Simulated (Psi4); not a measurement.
# C3H8S (1-propanethiol): B2PLYP/def2-SVP (density fitting for correlation)

What is the vertical singlet–triplet gap of C3H8S (1-propanethiol) at B2PLYP/def2-SVP (density fitting for correlation)? 

Program for the calculation: Psi4 1.11.

## Step 1: The molecule

The species is C3H8S (12 atoms), meant as a singlet with charge 0. As SMILES, `CCCS`. Geometry: relaxed at PBE0-D4/def2-TZVP. This is one conformer, not always the lowest.

Bond lengths: C1–C2 1.517 Å, C2–C3 1.519 Å, C3–S4 1.814 Å, C1–H5 1.094 Å, C1–H6 1.092 Å, C1–H7 1.092 Å, C2–H8 1.097 Å, C2–H9 1.094 Å, C3–H10 1.092 Å, C3–H11 1.093 Å, S4–H12 1.342 Å. Some angles: C1–C2–C3 113.9°, C2–C3–S4 115.3°, C1–C2–H8 109.5°, C1–C2–H9 109.9°, C3–C2–H8 107.6°, C3–C2–H9 109.0°, C2–C1–H5 111.2°, C2–C1–H6 111.2°, C2–C1–H7 111.1°, C2–C3–H10 110.3°.

## Step 2: A single-point energy at B2PLYP/def2-SVP (density fitting for correlation)

Input file run.py:

```python
import psi4

psi4.set_memory(1600000000)
psi4.set_num_threads(1)
psi4.core.set_output_file('output.dat', False)

m = psi4.geometry("""
0 1
C     -1.283300    -0.379200    -0.272800
C      0.045200    -0.724800     0.373600
C      1.180600     0.206600    -0.015700
S      1.010700     1.918500     0.559900
H     -1.199600    -0.359800    -1.363700
H     -1.640700     0.599300     0.056300
H     -2.049500    -1.112000    -0.012100
H      0.337600    -1.742000     0.086700
H     -0.058900    -0.723300     1.462800
H      2.117600    -0.129200     0.434600
H      1.332400     0.212800    -1.097800
H      0.025600     2.287900    -0.272500
units angstrom
symmetry c1
""")

psi4.set_options({
    'basis': 'def2-SVP',
    'puream': True,
    'e_convergence': 1e-09,
    'd_convergence': 1e-08,
    'scf_type': 'pk',
    'dft_radial_points': 99,
    'dft_spherical_points': 590,
    'num_frozen_docc': 8,
})

e_tot = psi4.energy("b2plyp", molecule=m)
print(f'total energy {e_tot:.8f} hartree = {e_tot * 27.211386:.5f} eV')
```

The run is started by

```
python run.py
```

output.dat:

```text
[...]
  Running in c1 symmetry.
[...]
  Nuclear repulsion =  167.166507708797212
[...]
  Multiplicity = 1
[...]
  Nalpha       = 21
  Nbeta        = 21
[...]
    Number of basis functions: 100
[...]
   @RKS iter   1:  -516.43889565985955   -2.43879e-01   5.81589e-03 ADIIS/DIIS
[...]
   @RKS iter  11:  -516.63364299125124   -3.18323e-12   4.13704e-09 DIIS
[...]
    Orbital Energies [Eh]
    ---------------------
    Doubly Occupied:
       1A    -90.117671     2A    -10.650208     3A    -10.624601
       4A    -10.616749     5A     -8.347270     6A     -6.199509
       7A     -6.196740     8A     -6.191764     9A     -0.921396
      10A     -0.837510    11A     -0.751115    12A     -0.662067
      13A     -0.544360    14A     -0.525490    15A     -0.481396
      16A     -0.467856    17A     -0.423017    18A     -0.408482
      19A     -0.400345    20A     -0.369315    21A     -0.281934
[...]
  @RKS Final Energy:  -516.63364299125124
   => Energetics <=
    Nuclear Repulsion Energy =            167.1665077087972122
    One-Electron Energy =               -1040.1964950498452254
    Two-Electron Energy =                 377.8672813785530025
    DFT Exchange-Correlation Energy =     -21.4709370287562251
    Empirical Dispersion Energy =           0.0000000000000000
    VV10 Nonlocal Energy =                  0.0000000000000000
    Total Energy =                       -516.6336429912512358
[...]
 Multipole Moments:
 ------------------------------------------------------------------------------------
     Multipole            Electronic (a.u.)      Nuclear  (a.u.)        Total (a.u.)
 ------------------------------------------------------------------------------------
 L = 1.  Multiply by 2.5417464519 to convert [e a0] to [Debye]
 Dipole X            :          3.8506004           -4.0548080           -0.2042077
 Dipole Y            :          5.3009755           -5.7643896           -0.4634142
 Dipole Z            :          2.0896669           -2.4493915           -0.3597247
 Magnitude           :                                                    0.6211725
[...]
```

The script printed:

```text
total energy -516.82155362 hartree = -14063.43079 eV
```

Run time: 64 s. Hardware: 1 thread of Intel Xeon at 2.50GHz (Skylake/Cascade Lake), shared host; peak memory 0.77 GiB.

## Step 3: The triplet, same level

Input file c3h8s.inp:

```
memory 1600 MB

molecule geom {
  0 3
  C     -2.42508554    -0.71658415    -0.51551729
  C      0.08541562    -1.36967350     0.70600168
  C      2.23101066     0.39041742    -0.02966870
  S      1.90994619     3.62543957     1.05805766
  H     -2.26691546    -0.67992346    -2.57701952
  H     -3.10047365     1.13251287     0.10639158
  H     -3.87299369    -2.10137545    -0.02286569
  H      0.63797154    -3.29190291     0.16383926
  H     -0.11130487    -1.36683891     2.76429138
  H      4.00168404    -0.24415262     0.82127497
  H      2.51787109     0.40213372    -2.07454134
  H      0.04837699     4.32350440    -0.51495037
  units bohr
  symmetry c1
}

set basis def2-SVP
set reference uks
set puream true
set e_convergence 1e-09
set d_convergence 1e-08
set scf_type pk
set dft_radial_points 99
set dft_spherical_points 590
set num_frozen_docc 8
set maxiter 200

energy('b2plyp')
```

The run is started by

```
psi4 -i c3h8s.inp -o c3h8s.out -n 1
```

c3h8s.out:

```text
[...]
  Running in c1 symmetry.
[...]
  Nuclear repulsion =  167.166507723071732
[...]
  Multiplicity = 3
[...]
  Nalpha       = 22
  Nbeta        = 20
[...]
    Number of basis functions: 100
[...]
   @UKS iter   1:  -516.16144811380411    3.35689e-02   6.54882e-03 ADIIS/DIIS
[...]
   @UKS iter  19:  -516.42625129819135   -3.84262e-11   9.78247e-09 DIIS
[...]
   @S^2 Observed:                2.009488993E+00
[...]
    Orbital Energies [Eh]
    ---------------------
    Alpha Occupied:
       1A    -90.191120     2A    -10.654294     3A    -10.639196
       4A    -10.614217     5A     -8.417003     6A     -6.277603
       7A     -6.265584     8A     -6.261329     9A     -0.954537
      10A     -0.870561    11A     -0.772590    12A     -0.677608
      13A     -0.563675    14A     -0.540164    15A     -0.495064
      16A     -0.491907    17A     -0.438213    18A     -0.423301
      19A     -0.413097    20A     -0.402058    21A     -0.376769
      22A     -0.073875
    Alpha Virtual:
      23A      0.093623    24A      0.109528    25A      0.141055
[...]
  @UKS Final Energy:  -516.42625129819135
   => Energetics <=
    Nuclear Repulsion Energy =            167.1665077230717316
    One-Electron Energy =               -1038.9357698136648196
    Two-Electron Energy =                 376.8058637034932303
    DFT Exchange-Correlation Energy =     -21.4628529110915096
    Empirical Dispersion Energy =           0.0000000000000000
    VV10 Nonlocal Energy =                  0.0000000000000000
    Total Energy =                       -516.4262512981913460
[...]
 Multipole Moments:
 ------------------------------------------------------------------------------------
     Multipole            Electronic (a.u.)      Nuclear  (a.u.)        Total (a.u.)
 ------------------------------------------------------------------------------------
 L = 1.  Multiply by 2.5417464519 to convert [e a0] to [Debye]
 Dipole X            :          4.3660775           -4.0548080            0.3112695
 Dipole Y            :          5.1236227           -5.7643896           -0.6407669
 Dipole Z            :          2.6229263           -2.4493915            0.1735348
 Magnitude           :                                                    0.7332020
[...]
```

Run time: 2.7 min. Hardware: 1 thread of Intel Xeon at 2.50GHz (Skylake/Cascade Lake), shared host; peak memory 0.77 GiB.

## Step 4: Results

At B2PLYP/def2-SVP (density fitting for correlation), 8 core orbitals frozen:

| quantity | value |
| --- | --- |
| singlet: total energy | -516.82155 Eh |
| singlet: HOMO energy (SCF part's orbitals) | -7.67 eV |
| singlet: LUMO energy (SCF part's orbitals) | 2.34 eV |
| singlet: HOMO–LUMO gap (SCF part's orbitals) | 10.01 eV |
| triplet: total energy | -516.61093 Eh |
| triplet: HOMO energy (SCF part's orbitals) (highest over α and β) | -2.01 eV |
| triplet: ⟨S²⟩ | 2.009 |
| vertical energy of the triplet above the singlet | 5.731 eV |

In words: At this shape the triplet lies 5.73 eV (553 kJ/mol) above the singlet.
